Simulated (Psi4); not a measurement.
# UBP86/def2-SVP (ints tolerance 1e-06, sweep point 3) run of AlNH3O (SMILES [NH2][Al][OH])

Aim: energy and one-electron properties of AlNH3O. 

The calculation is run with Psi4 1.11.

4 further runs of the same task are left out: 4 set aside as unsound or not needed.

### 1 The molecule

AlNH3O: 6 atoms, total charge 0, spin state doublet. As SMILES, `[NH2][Al][OH]`. The shape is that of a PBE0-D4/def2-TZVP optimisation. This is one conformer, not always the lowest.

Bond lengths: N1–Al2 1.769 Å, Al2–O3 1.705 Å, N1–H4 1.009 Å, N1–H5 1.006 Å, O3–H6 0.956 Å. Angles: N1–Al2–O3 116.1°, Al2–N1–H4 124.1°, Al2–N1–H5 125.0°, Al2–O3–H6 122.8°, H4–N1–H5 110.9°.

### 2 The charge distribution at UBP86/def2-SVP (ints tolerance 1e-06, sweep point 3)

job.in

```
memory 1600 mb

molecule m {
  0 2
  N     -0.923900     0.240200    -0.760800
  Al     0.595200     0.601300     0.070700
  O      1.194100    -0.618500     1.101200
  H     -1.434300    -0.623600    -0.657200
  H     -1.394700     0.861600    -1.396800
  H      2.005700    -0.525100     1.596800
  symmetry c1
}

set basis def2-SVP
set reference uks
set puream true
set scf_type direct
set dft_radial_points 99
set dft_spherical_points 590
set ints_tolerance 1e-06
set maxiter 150

result, w = energy('bp86', return_wfn=True)
oeprop(w, 'DIPOLE', 'QUADRUPOLE', 'MULLIKEN_CHARGES', 'LOWDIN_CHARGES', title='BP86')
```

Run with:

```console
psi4 job.in job.out -n 1
```

job.out:

```text
[...]
  Running in c1 symmetry.
[...]
  Nuclear repulsion =   93.731213434316217
[...]
  Multiplicity = 2
[...]
  Nalpha       = 16
  Nbeta        = 15
[...]
    Number of basis functions: 61
[...]
   @DF-UKS iter   1:  -373.47957601177808    4.28064e-02   1.97130e-02 ADIIS/DIIS
[...]
   @UKS iter  12:  -374.09382448154537   -5.22334e-09   2.05329e-07 DIIS
[...]
   @S^2 Observed:                7.521066115E-01
[...]
    Orbital Energies [Eh]
    ---------------------
    Alpha Occupied:
       1A    -55.409047     2A    -18.755967     3A    -13.979316
       4A     -3.928136     5A     -2.536198     6A     -2.534853
       7A     -2.530649     8A     -0.865696     9A     -0.735138
      10A     -0.444174    11A     -0.422175    12A     -0.359944
      13A     -0.293460    14A     -0.266457    15A     -0.210897
      16A     -0.166163
    Alpha Virtual:
      17A     -0.026699    18A      0.018862    19A      0.032266
      20A      0.105759    21A      0.113286    22A      0.114343
      23A      0.134058    24A      0.286354    25A      0.324009
[...]
  @UKS Final Energy:  -374.09382448154537
   => Energetics <=
    Nuclear Repulsion Energy =             93.7312134343162171
    One-Electron Energy =                -703.7648321971549876
    Two-Electron Energy =                 271.2895031555376022
    DFT Exchange-Correlation Energy =     -35.3497088742442216
    Empirical Dispersion Energy =           0.0000000000000000
    VV10 Nonlocal Energy =                  0.0000000000000000
    Total Energy =                       -374.0938244815453686
[...]
 Multipole Moments:
 ------------------------------------------------------------------------------------
     Multipole            Electronic (a.u.)      Nuclear  (a.u.)        Total (a.u.)
 ------------------------------------------------------------------------------------
 L = 1.  Multiply by 2.5417464519 to convert [e a0] to [Debye]
 Dipole X            :          1.9846371           -1.9880953           -0.0034582
 Dipole Y            :          1.2999088           -1.1262401            0.1736687
 Dipole Z            :          0.6591230           -0.7510462           -0.0919232
 Magnitude           :                                                    0.1965265
 L = 2.  Multiply by 1.3450342976 to convert [e a0^2] to [Debye ang]
 Quadrupole XX       :       -110.6871804           95.7860290          -14.9011514
 Quadrupole XY       :         19.5962855          -19.7288578           -0.1325723
[...]
  Mulliken Charges: (a.u.)
   Center  Symbol    Alpha    Beta     Spin     Total
       1     N     3.70528  3.68935  0.01593 -0.39463
       2    AL     6.76004  5.86418  0.89586  0.37578
       3     O     4.24238  4.16922  0.07316 -0.41160
       4     H     0.45027  0.42799  0.02228  0.12173
       5     H     0.43601  0.43860 -0.00259  0.12539
       6     H     0.40602  0.41066 -0.00464  0.18333
   Total alpha = 16.00000, Total beta = 15.00000, Total charge = -0.00000
  Lowdin Charges: (a.u.)
   Center  Symbol    Alpha    Beta     Spin     Total
[...]
```

Wall time 7.2 s (1 thread of INTEL XEON PLATINUM 8581C at 2.30GHz (Emerald Rapids), shared host); peak memory 0.71 GiB.

Atomic charges (e):

| atom | Löwdin | Mulliken |
| --- | --- | --- |
| N1 | -0.212 | -0.395 |
| Al2 | +0.206 | +0.376 |
| O3 | -0.200 | -0.412 |
| H4 | +0.066 | +0.122 |
| H5 | +0.065 | +0.125 |
| H6 | +0.076 | +0.183 |

### 3 Outcome

Level: UBP86/def2-SVP (ints tolerance 1e-06, sweep point 3).

```
                          quantity          value
                      total energy  -374.09382 Eh
                     dipole moment         0.50 D
HOMO energy (highest over α and β)       -4.52 eV
 LUMO energy (lowest over α and β)       -2.94 eV
                              ⟨S²⟩          0.752
```
